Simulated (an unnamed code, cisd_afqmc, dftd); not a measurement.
System: CHN, charge 0, singlet. CHN (SMILES [C-]#[NH+]).
B3LYP-D3(BJ)/def2-TZVP minimum from the unnamed code:
```
N
C 1 1.1640
H 1 0.9974 2 180.00
```

Quantity: enthalpy of formation at 298 K (by atomisation, with harmonic B3LYP-D3(BJ) thermal terms and the atoms' measured values of the G2/97 table; no spin-orbit terms), in kJ/mol. Radicals and triplets start from unrestricted determinants; spin-orbit coupling is neglected. Correlated methods leave the cores frozen. Rows without X2C or -DK are non-relativistic. The Monte Carlo rows (phaseless AFQMC, CISD trial, step 0.005/hartree) carry one-sigma bars that omit the constraint's bias. Outlying blocks are dropped, and bars are widened where a walk drifts. Over all cases where full CI ran beside it in this data, AFQMC minus full CI had a median of +0.1 mEh and passed +0.4 mEh in a tenth of the cases. CBS(X,Y): correlation extrapolated as X^-3, Hartree-Fock from the larger set (Q,5: extrapolated as (X+1)exp(-9√X)). A bracket is a step between two methods taken in the basis named. Functionals run without relativity, which enters their misses. 'core' is core correlation in cc-pwCVTZ, 'X2C' scalar relativity in cc-pVTZ-DK, both at CCSD(T). For partners of very few electrons the exact lower level stands in for a higher one.

Measured: 45.9 kcal/mol, 192.0 kJ/mol (Active Thermochemical Tables 1.112 (ions: stationary electron), as tabulated in the package chemicals); atomic spin-orbit terms, which the calculations lack, would raise the computed values.

```
level                                                                                                          program  enthalpy of formation at 298 K (kJ/mol)  error against that value
------------------------------------------------------------------------------------------------------  --------------  ---------------------------------------  ------------------------
r2SCAN-D4/def2-TZVPD                                                                                   unnamed + dftd4                                    212.4                      20.4
B3LYP-D3(BJ)/def2-TZVPD                                                                                unnamed + dftd3                                    184.6                      -7.4
PBE0-D4/def2-TZVPD                                                                                     unnamed + dftd4                                    195.3                       3.3
CCSD/CBS(cc-pVQZ,cc-pV5Z)                                                                                      unnamed                                    235.5                      43.5
CCSDT(Q)/cc-pVQZ                                                                                               unnamed                                    214.3                      22.3
AFQMC/CISD/cc-pVTZ                                                                                          cisd_afqmc                              242.1 ± 1.1                      50.1
CCSD(T)/CBS(cc-pVQZ,cc-pV5Z) + [CCSDT(Q) - CCSD(T)]/cc-pVQZ + [CCSDTQ - CCSDT(Q)]/cc-pVDZ + core + X2C         unnamed                                    193.2                       1.2
```
